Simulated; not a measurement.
# O2 (charge -1): composite energy at a relaxed geometry in Python

A script is to give a composite energy at a relaxed geometry; the system is O2 (charge -1).

Program: an electronic-structure code, driven from Python. The levels of theory stand in the script. These are calculated values, not measurements.

## 1. The structure

Bond lengths: O1–O2 1.300 Å.

The script reads o2.xyz:

```xyz
2

O     0.00000    0.00000    0.00000
O     0.00000    0.00000    1.30000
```

## 2. The script

Contents of run_composite.py:

```python
"""A composite energy for O2(-): DFT geometry, MP2 basis limit, coupled-cluster correction."""

import dft as az
import numpy as np


def main() -> None:
    geometry = az.Crystal.molecule_from_extxyz("o2.xyz")

    calc = (
        geometry.calculation()
        .basis(gaussian="def2-SVP")  # atom-centred Gaussian functions
        .functional("r2SCAN")
        .charge(-1)  # electrons removed from the neutral system
        .spin("collinear", total=1)
    )
    symbols = [site.symbol for site in geometry.cartesian_sites]
    start = np.array([site.position_ang for site in geometry.cartesian_sites], dtype=float)
    r = calc.relax(force_tolerance=0.01, max_steps=100).run().report
    end = np.array(r["positions_ang"])
    print("final positions (A) and the move of each atom")
    for symbol, xyz, old in zip(symbols, end, start):
        print(f"{symbol:2s} {xyz[0]:10.5f} {xyz[1]:10.5f} {xyz[2]:10.5f}   {np.linalg.norm(xyz - old):7.4f}")

    minimum = az.Crystal.molecule()
    for symbol, place in zip(symbols, end):
        minimum = minimum.atom(symbol, place.tolist())
    at_minimum = minimum.calculation().charge(-1).spin("collinear", total=1)
    # MP2 extrapolated to the basis limit, plus the small-basis difference CCSD(T) - MP2
    level = lambda method, basis: at_minimum.basis(gaussian=basis).correlation(method).run().report
    small, large, cluster = level("mp2", "cc-pVDZ"), level("mp2", "cc-pVTZ"), level("ccsd_t", "cc-pVDZ")
    corr = lambda each: (each["free_energy_ev"] - each["reference_energy_ev"]) / 27.211386246
    mp2_limit = (27 * corr(large) - 8 * corr(small)) / 19
    pieces = {"HF / cc-pVTZ": large["reference_energy_ev"] / 27.211386246, "MP2 correlation, DZ-TZ limit": mp2_limit, "CCSD(T) - MP2 / cc-pVDZ": corr(cluster) - corr(small)}
    for name, value in pieces.items():
        print(f"{name:32s} {value:14.6f} Ha")
    print(f"{'sum':32s} {sum(pieces.values()):14.6f} Ha")
    print("T1 diagnostic", round(cluster["correlation"]["coupled_cluster"]["t1_diagnostic"], 4))


if __name__ == "__main__":
    main()
```

## 3. What the engine is handed

The engine receives this input (first run):

```yaml
crystal:
  periodic: [false, false, false]
  atoms:
    - { symbol: O, position_ang: [0.0, 0.0, 0.0] }
    - { symbol: O, position_ang: [0.0, 0.0, 1.3] }
basis:
  gaussian:
    orbitals: def2-SVP
hamiltonian:
  xc: r2scan
magnetization:
  spin_polarized: true
  initial_magnetization: 1.0
total_charge: -1.0
relax:
  f_tol: 0.01
  max_steps: 100
```

## 4. Launch

The run is started by

```sh
python run_composite.py
```

The log of the run:

```text
final positions (A) and the move of each atom
O    -0.00000   -0.00000   -0.02146    0.0215
O     0.00000    0.00000    1.32146    0.0215
HF / cc-pVTZ                        -149.628755 Ha
MP2 correlation, DZ-TZ limit          -0.513249 Ha
CCSD(T) - MP2 / cc-pVDZ               -0.014361 Ha
sum                                 -150.156365 Ha
T1 diagnostic 0.0112
```

It took 6 s on 1 thread of Arm Neoverse V1, shared host; peak memory 0.17 GiB.

A comment line of the script is reworded here; the code is as run.

## 5. Path of the relaxation of run 0

Step by step:

```
step  energy from step 1 (eV)  largest force component (eV/Å)
   1                   0.0000                          2.1111
   2                  -0.0369                          0.7596
   3                  -0.0431                          0.0709
   4                  -0.0432                          0.0023
```

Step 1 is the start.

Before: Bond lengths: O1–O2 1.300 Å.

After: Bond lengths: O1–O2 1.343 Å.

Run 0 is this relaxation; the runs after it count from 1.

## 6. What each run gave

From the records of these 3 runs:

| run | basis | method | energy (eV) | <S²> | iterations in all | CPU time (s) |
| --- | --- | --- | --- | --- | --- | --- |
| 1 | cc-pVDZ | mp2 | -4079.7588 | 0.76 | 45 | 0.14 |
| 2 | cc-pVTZ | mp2 | -4084.3204 | 0.77 | 34 | 0.44 |
| 3 | cc-pVDZ | ccsd_t | -4080.1495 | 0.76 | 74 | 0.6 |

## 7. Results

| quantity | value |
| --- | --- |
| T1 diagnostic | 0.0112 |
| composite energy | -150.156365 Ha |
| runs compared | 3 |

In words: All 3 runs converged (34 to 74 cycles). A T1 diagnostic under about 0.02 supports a single-reference treatment, as here. Run 0: After 3 moves the largest shift is 0.021 Å. Caveats:
- The sum leaves out core correlation, relativity, the Hartree-Fock basis error and zero-point energy; a DZ-TZ extrapolation is rough.
- The species is open-shell (spin multiplicity 2).
- Inner cores stay frozen, so this is valence correlation.
- An extrapolation from small basis sets is rough.
- Anions want diffuse functions, which this basis lacks.
